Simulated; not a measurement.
in.yaml

```yaml
crystal:
  periodic: [false, false, false]
  atoms:
    - {symbol: Cl, position_ang: [0.000000, -0.224086, 2.635143]}
    - {symbol: Al, position_ang: [0.000000, 0.584034, 0.694320]}
    - {symbol: Ga, position_ang: [0.000000, -0.116013, -1.564060]}
    - {symbol: H, position_ang: [0.000000, 0.272997, -3.082122]}
basis:
  gaussian: {orbitals: cc-pVDZ}
magnetization: {spin_polarized: true, initial_magnetization: 0}
correlation: {method: bccd, electrons: outside_noble_gas}
```

```sh
$ dft run in.yaml --threads 1 --pin off --events-out ev --progress --plain --max-ram 2393MiB
```

The program prints:

```
742 factors; integrals over basis functions are off by at most 8.5e-4 eV
mean field evaluation 1: about -71434.6958 eV, gradient 9.8e0 eV
mean field evaluation 2: about -71434.7000 eV, gradient 9.8e0 eV
mean field evaluation 4: about -71435.8012 eV, gradient 1.3e0 eV
mean field evaluation 8: about -71435.8696 eV, gradient 7.1e-3 eV
mean field evaluation 16: about -71436.2482 eV, gradient 6.4e-1 eV
mean field evaluation 32: about -71436.2584 eV, gradient 6.3e-2 eV
mean field evaluation 64: about -71435.8696 eV, gradient 1.8e-2 eV
mean field evaluation 96: about -71436.0757 eV, gradient 1.6e-4 eV
mean field evaluation 128: about -71436.1243 eV, gradient 3.8e-1 eV
mean field evaluation 160: about -71436.0444 eV, gradient 1.4e0 eV
...
mean field -71436.25949902 eV, -2625.2341153533 hartree, gradient 2.3e-6 eV, S^2 0.896122; 19 other end points of the search recorded, 0 dependent functions left out
determinant -71436.25949902 eV, -2625.2341153533 hartree, with singles and doubles -71443.44214638 eV, -2625.4980727751 hartree
determinant -71436.10151736 eV, -2625.2283096344 hartree, with singles and doubles -71443.17394507 eV, -2625.4882165589 hartree
determinant -71436.07574943 eV, -2625.2273626802 hartree, with singles and doubles -71443.41228542 eV, -2625.4969754051 hartree
determinant -71434.02022399 eV, -2625.1518235136 hartree, with singles and doubles -71441.48227644 eV, -2625.4260488831 hartree
determinant -71433.34288966 eV, -2625.1269319362 hartree, with singles and doubles -71440.83298366 eV, -2625.4021878135 hartree
determinant -71436.25949902 eV, -2625.2341153533 hartree, with singles and doubles -71443.47372680 eV, -2625.4992333340 hartree
determinant -71436.10151736 eV, -2625.2283096344 hartree, with singles and doubles -71443.18534506 eV, -2625.4886355005 hartree
determinant -71436.07574943 eV, -2625.2273626802 hartree, with singles and doubles -71443.43956540 eV, -2625.4979779259 hartree
24 core orbitals not correlated: weight in the atoms' cores, before any rotation towards them, 0.999 or more for the frozen orbitals, at most 0.001 for the correlated occupied ones
reference -71436.25949902 eV, -2625.2341153533 hartree; 7, 7 occupied and 37, 37 virtual orbitals, 742 factors
second order -6.12664080 eV of doubles, -0.00000000 eV of singles
...
cycle  10  -7.21033337 eV  change   -1.7e-3 eV  update   1.0e-3
cycle  11  -7.21083900 eV  change   -5.1e-4 eV  update   7.7e-4
cycle  12  -7.20941778 eV  change    1.4e-3 eV  update   5.7e-4
cycle  13  -7.20867472 eV  change    7.4e-4 eV  update   2.4e-4
cycle  14  -7.20912882 eV  change   -4.5e-4 eV  update   1.0e-4
cycle  15  -7.20901436 eV  change    1.1e-4 eV  update   8.0e-5
cycle  16  -7.20891479 eV  change    1.0e-4 eV  update   3.6e-5
cycle  17  -7.20893873 eV  change   -2.4e-5 eV  update   1.8e-5
cycle  18  -7.20891386 eV  change    2.5e-5 eV  update   1.1e-5
cycle  19  -7.20890660 eV  change    7.3e-6 eV  update   3.6e-6
Total energy: -71443.46840562 eV, -2625.4990377845 hartree
```

The singles that turn the determinant into the Brueckner one have T1 = 0.096.

Ran on 1 thread of Arm Neoverse V2, shared host: 43 s wall, 0.22 GiB peak host memory.
